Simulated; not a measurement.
# AlSiH (singlet): trial inputs and their diagnosis at distance Al2–H3 = 5.466 Å

2 inputs are run for AlSiH (singlet) as typed; the log has to tell whether the result can be used and what must change.

Method: the settings change from run to run; program: unnamed code, Gaussian basis.

### Step 1. The system

The geometry derives from a PBE0/def2-TZVP stationary point (not a proven minimum). One bond is set to the value named and the two fragments are kept rigid.

3 atoms, charge 0, spin multiplicity 1.

Atoms are counted from 1 here; the program's logs count them from 0.

Bond lengths: Si1–Al2 2.354 Å.

### Step 2. Input 1

File in.yaml:

```yaml
crystal:
  periodic: [false, false, false]
  atoms:
    - {symbol: Si, position_ang: [0.000000, 0.000000, -3.391203]}
    - {symbol: Al, position_ang: [0.000000, 0.000000, -1.037399]}
    - {symbol: H, position_ang: [0.000000, 0.000000, 4.428601]}
basis:
  gaussian: {orbitals: 6-31G}
magnetization: {spin_polarized: false}
hamiltonian: {xc: {name: r2SCAN}}
correlation: {method: fic_mrcisd_q, electrons: outside_noble_gas}
```

Command:

```sh
$ dft run in.yaml --threads 1 --pin off --events-out ev --progress --plain --max-ram 2393MiB
```

Log:

```text
Error: this correlation method needs an active space: name one as the reference
```

It took 0.03 s on 1 thread of Arm Neoverse V2, shared host.

**Diagnosis.** The run was refused. This method needs an active space and has none. To mend it, add an active_space block.

### Step 3. Input 2

File in.yaml:

```yaml
crystal:
  periodic: [false, false, false]
  atoms:
    - {symbol: Si, position_ang: [0.000000, 0.000000, -3.391203]}
    - {symbol: Al, position_ang: [0.000000, 0.000000, -1.037399]}
    - {symbol: H, position_ang: [0.000000, 0.000000, 4.428601]}
basis:
  gaussian: {orbitals: STO-3G}
correlation: {method: fci, electrons: valence}
scf: {lower_state_search: full}
nroots: 3
```

Launched as before.

Log:

```text
Error: YAML parse error: error: line 11 column 1: unknown field `nroots`, expected one of crystal, accuracy, basis, kpoints, hamiltonian, magnetization, projection, total_charge, correlation, batch, efield, external_charges, scf, relax, neb, saddle, md, ramp, phonons, dielectric, real_time, elastic, magnetic_configurations, gw, evaluate, workflow, output, checkpoint, execution
  --> <input>:11:1
   |
 9 | correlation: {method: fci, electrons: valence}
10 | scf: {lower_state_search: full}
11 | nroots: 3
   | ^ unknown field `nroots`, expected one of crystal, accuracy, basis, kpoints, hamiltonian, magnetization, projection, total_charge, correlation, batch, efield, external_charges, scf, relax, neb, saddle, md, ramp, phonons, dielectric, real_time, elastic, magnetic_configurations, gw, evaluate, workflow, output, checkpoint, execution
```

It took 0.03 s on 1 thread of Arm Neoverse V2, shared host.

What is wrong: The run was refused. The input holds a key that the program doesn't read here. To mend it, remove it or spell it as the reference does.

### Step 4. How the runs ended

| input | level | ended | cause | time |
| --- | --- | --- | --- | --- |
| 1 | 'fic_mrcisd_q'/6-31G | refused | this method needs an active space and has none | 0.03 s |
| 2 | FCI/STO-3G | refused | the input holds a key that the program doesn't read here | 0.03 s |

2 refused.
